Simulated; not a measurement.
in.yaml

```yaml
crystal:
  periodic: [false, false, false]
  atoms:
    - {symbol: Si, position_ang: [0.000000, 0.000000, 0.000000]}
    - {symbol: B, position_ang: [0.000000, 0.000000, 3.613000]}
basis:
  gaussian: {orbitals: def2-TZVPP}
magnetization: {spin_polarized: false, initial_magnetization: 1}
correlation: {method: fci, electrons: all}
output: {forces: true}
```

```sh
$ dft run in.yaml --threads 1 --pin off --events-out ev --progress --plain --max-ram 2393MiB
```

Task: One thing in this input was set wrong on purpose, beside settings that are merely unusual. What is the gravest fault, and what does the program do?

Result: Too large for memory. How the run ends: out of memory.
```
772 factors; integrals over basis functions are off by at most 1.5e-7 eV
mean field evaluation 1: about -8524.6818 eV, gradient 8.8e0 eV
mean field evaluation 2: about -8524.6818 eV, gradient 8.8e0 eV
mean field evaluation 4: about -8525.3830 eV, gradient 3.3e0 eV
mean field evaluation 8: about -8525.7993 eV, gradient 3.5e-1 eV
mean field evaluation 16: about -8525.8011 eV, gradient 6.4e-7 eV
mean field evaluation 32: about -8525.8001 eV, gradient 2.5e-1 eV
mean field evaluation 64: about -8525.8011 eV, gradient 2.3e-6 eV
mean field evaluation 96: about -8525.8308 eV, gradient 1.6e-1 eV
mean field evaluation 128: about -8525.7478 eV, gradient 4.8e-1 eV
mean field evaluation 160: about -8524.4337 eV, gradient 3.3e-1 eV
mean field evaluation 192: about -8525.9667 eV, gradient 1.3e-1 eV
mean field evaluation 224: about -8525.8179 eV, gradient 1.2e-6 eV
mean field evaluation 256: about -8525.8179 eV, gradient 6.9e-7 eV
mean field -8525.96741922 eV, -313.3235235480 hartree, gradient 4.2e-6 eV, S^2 0.750000; 19 other end points of the search recorded, 0 dependent functions left out
mean field evaluation 288: about -8526.1899 eV, gradient 2.2e0 eV
mean field evaluation 320: about -8527.6958 eV, gradient 2.5e-4 eV
mean field evaluation 352: about -8527.5993 eV, gradient 2.7e-4 eV
unrestricted determinant -8527.69579478 eV, -313.3870401784 hartree, S^2 1.7842
reference -8525.96741922 eV, -313.3235235480 hartree; 10, 9 occupied and 63, 64 virtual orbitals, 772 factors
Error: with the densities for the forces the run needs 2.38 GiB of the host's memory, and 2.33 GiB are given
refused for memory
```

Timing: the calculation behind this (2 atoms in its input) lasted 8 s of wall time on one thread of Arm Neoverse V1. The machine was shared, and the program was a development build.
